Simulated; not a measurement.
## How far each method lies from RCCSDT(Q) for [Br···H···SiH2], singlet

Geometry: a point of a hydrogen-transfer path between rigid fragments, not a stationary point.

```yaml
atoms:
  - { symbol: Br, position_ang: [-0.9181, 0.0159, 0.0000] }
  - { symbol: H, position_ang: [0.7470, 0.0159, 0.0000] }
  - { symbol: Si, position_ang: [2.3710, 0.0159, 0.0000] }
  - { symbol: H, position_ang: [2.9831, -0.8584, 1.0900] }
  - { symbol: H, position_ang: [2.9831, -0.8584, -1.0900] }
```

Basis cc-pVDZ. Only valence electrons are correlated (noble-gas cores and the filled d shells of p-block atoms frozen), which leaves 14 electrons in 41 orbitals. Prefix R: restricted or restricted open-shell reference. Active spaces: valence = (14e, 11o) chosen from the atoms' valence shells; pair = (2e, 2o) about the gap. No spin–orbit coupling is included, and no scalar relativity.

Full CI isn't at hand for all of this; RCCSDT(Q) serves as the reference, and is uncertain by about the last step of the cluster series.

The UHF ⟨S²⟩ is 0.770. The T1 diagnostic (RCCSD) is 0.0185 and the largest doubles amplitude (RCCSD) is 0.182.

Question: From what is known of these methods and the diagnostics, rank them by the size of their error in total energy against RCCSDT(Q) in cc-pVDZ, smallest first (an estimate: the text doesn't fix the numbers).
A. CASSCF (pair space)
B. NEVPT2 (valence space)
C. RHF
D. CASSCF (valence space)
E. RCCSD

Answer: E (29.4 kJ/mol), B (135.5 kJ/mol), D (537.8 kJ/mol), A (673.6 kJ/mol), C (749.6 kJ/mol).

All errors are against RCCSDT(Q) in cc-pVDZ. Within each family the higher level lies nearer, as is usual though not guaranteed.

Natural occupations of CASSCF (valence space) about the gap: 1.999 1.983 1.974 1.972 1.806 0.197 0.026 0.024 0.019; effectively unpaired electrons, Σ n²(2−n)², 0.26.

Run times: 20 timed runs behind this (inputs of 5 atoms) took 1.4 to 65 s of wall time each (median 7.3 s), on one thread of Arm Neoverse V2. Of these: CCSD(T)/cc-pVDZ (2 runs), 3.2 to 16 s each; CCSDT(Q)/cc-pVDZ (2 runs), 14 to 65 s each. Launch command: `dft run in.yaml --threads 1 --pin off --events-out ev --progress --plain --max-ram 2393MiB`. Each time covers all that its run computed. The hosts were shared with other jobs. The program was a development build.
